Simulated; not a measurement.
**Reading a saddle point**

A first-order saddle point of SiPH₇, closed shell, PBE0-D4/def2-TZVP, with one imaginary mode of 1528i cm⁻¹:

```
atom    x (Å)    y (Å)    z (Å)
 Si1  -0.8633   0.6161  -0.3183
  H2  -0.5344  -1.1513  -0.5354
  H3  -1.2697   0.6807  -1.7548
  H4  -1.9912   0.3132   0.5992
  H5  -0.4655   2.0390  -0.0565
  H6   0.1826  -1.6147   0.3055
  P7   1.0236  -0.3863   0.7296
  H8   2.1816   0.0255   1.5108
  H9   1.7362  -0.5224  -0.4802
```

Program: an electronic-structure code. Basis: def2-TZVPP and def2-QZVPP. Cores are frozen in the correlated methods. Extrapolation: Hartree–Fock as exp(−7.88 √X), correlation as X^−2.97.

(1) Which contacts change along the imaginary mode, and what lies on either side? (Judge from chemistry; the calculation decides.)

(2) Which side is lower, and how far does the saddle lie above each? (An estimate is asked for; the value comes from the calculation.)

T1 diagnostic: at most 0.015.

## Answers

(1) By the calculation: The step is SiH₄ + PH₃ → SiPH₅ ([SiH3][PH2]) + H₂, with the molecules in contact on both sides. Shortening one way: Si1–P7, H2–H6; lengthening the same way: Si1–H2, H6–P7.
```csv
pair,one side (Å),saddle (Å),other side (Å)
Si1–P7,3.74,2.38,2.26
H2–H6,3.47,1.20,0.75
Si1–H2,1.49,1.81,3.70
H6–P7,1.42,1.55,3.32
```

(2) By the calculation: The side with Si1–H2, H6–P7 short is lower by 0.76 kcal/mol; the saddle lies 63.11 kcal/mol above it and 62.35 kcal/mol above the other (CCSD(T) at an estimated basis limit (MP2 extrapolated from triple and quadruple zeta, plus CCSD(T) − MP2 in triple zeta); electronic energies).

Labels in which every atom is bracketed show which atoms are joined, not bond orders.

For scale, one of the runs: CCSD(T)/def2-TZVPP, 182 basis functions, launched by `dft run in.yaml --threads 2 --pin off --events-out ev --progress --plain --max-ram 4352MiB`. The run took 18 s on 2 CPU threads of an Intel Xeon (shared host), with 1.7 GiB of host memory at its peak.
